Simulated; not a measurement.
**CH₇BS (built from SMILES BC.S): search for a transition state**

Is there a first-order saddle for this four-centre ligand exchange, which should form B1–S6, C2–H5 and break B1–C2, H5–S6, and which two structures does it connect?

The runs use an electronic-structure code, Gaussian basis; PBE0-D4, def2-SVP first, then def2-TZVP.

31 further runs of the same task are left out: 31 set aside as unsound or not needed.

### Step 1. The system as given

The guess: 10 atoms, charge 0, spin multiplicity 1.

Atoms are counted from 1 here; the program's logs count them from 0.

Bond lengths: B1–H3 1.168 Å, B1–H4 1.168 Å, B1–H5 1.301 Å, C2–H7 1.084 Å, C2–H8 1.085 Å, C2–H9 1.086 Å, S6–H10 1.332 Å. Angles: H3–B1–H4 121.5°, H3–B1–H5 120.6°, H4–B1–H5 117.8°, H7–C2–H8 108.0°, H7–C2–H9 108.1°, H8–C2–H9 110.4°.

Geometry (Å):

```xyz
10

B    -0.85710    0.04490   -0.22510
C     0.93690    0.23130   -0.66940
H    -1.23270   -1.01360   -0.54650
H    -1.43770    1.01480   -0.51980
H     0.20290    0.17350    0.51810
S    -0.83000    0.02850    1.98080
H     0.71630    0.21440   -1.73080
H     1.42850    1.17260   -0.44450
H     1.59680   -0.60290   -0.44780
H    -0.52380   -1.26350    2.08500
```

Distances that are to change: B1–S6 2.21 Å, C2–H5 1.40 Å, B1–C2 1.86 Å, H5–S6 1.80 Å.

### Step 2. Relaxing the guess with the reacting distances held

hold/in.yaml reads:

```yaml
crystal:
  periodic: [false, false, false]
  atoms:
    - {symbol: B, position_ang: [-0.857100, 0.044900, -0.225100]}
    - {symbol: C, position_ang: [0.936900, 0.231300, -0.669400]}
    - {symbol: H, position_ang: [-1.232700, -1.013600, -0.546500]}
    - {symbol: H, position_ang: [-1.437700, 1.014800, -0.519800]}
    - {symbol: H, position_ang: [0.202900, 0.173500, 0.518100]}
    - {symbol: S, position_ang: [-0.830000, 0.028500, 1.980800]}
    - {symbol: H, position_ang: [0.716300, 0.214400, -1.730800]}
    - {symbol: H, position_ang: [1.428500, 1.172600, -0.444500]}
    - {symbol: H, position_ang: [1.596800, -0.602900, -0.447800]}
    - {symbol: H, position_ang: [-0.523800, -1.263500, 2.085000]}
basis:
  gaussian: {orbitals: def2-SVP}
hamiltonian: {xc: pbe0, dispersion: d4}
relax: {f_tol: 0.08, max_steps: 120, escape_saddle: false, constraints: [{distance: [0, 5]}, {distance: [1, 4]}, {distance: [0, 1]}, {distance: [4, 5]}]}
```

No record of the launch command was kept for these runs.

The runs that follow: Saddle search in the small basis; Saddle search in triple zeta; Checking the order of the point; Relaxing after a step of 0.30 Å one way along the mode; Relaxing after a step of 0.30 Å the other way along the mode.

Q: Predict the outcome of this session. Wanted: imaginary mode; barrier from the start side; barrier from the end side; energy of the step; pairs that change; zero-point energy at the saddle.

**Answer**, as computed:

```
                       quantity                                     value
                 imaginary mode                                 948i cm⁻¹
    barrier from the start side                               91.4 kJ/mol
      barrier from the end side                              144.2 kJ/mol
             energy of the step                              -52.7 kJ/mol
              pairs that change  C2–H5 formed, B1–C2 broken, H5–S6 broken
zero-point energy at the saddle                                  2.035 eV
```

What this shows: The point has a single imaginary mode (948i cm⁻¹), as a transition state must. The two relaxations end on the structures that were planned. At PBE0-D4/def2-TZVP the electronic barrier is 91.4 kJ/mol, about 37 kT at 298 K, and the step runs 52.7 kJ/mol downhill. The ends are the nearest minima, not always the lowest complexes.

Time and hardware: 135 of the runs behind this (inputs of 3 to 10 atoms) needed 0.37 s to 1.9 min of wall time each (median 2.2 s), on 2 threads (processor not recorded). Among them: PBE0-D4/def2-TZVP relaxation (4 runs, 3 to 7 atoms), 1.6 to 5.5 s each; PBE0-D4/def2-SVP (10 atoms), 8.5 s; PBE0-D4/def2-TZVP vibrational analysis (7 runs, 3 to 10 atoms), 2.3 s to 1.9 min each; PBE0-D4/def2-TZVP (2 runs, 10 atoms), 38 to 99 s each. This isn't a like-for-like benchmark. The program was a development build.
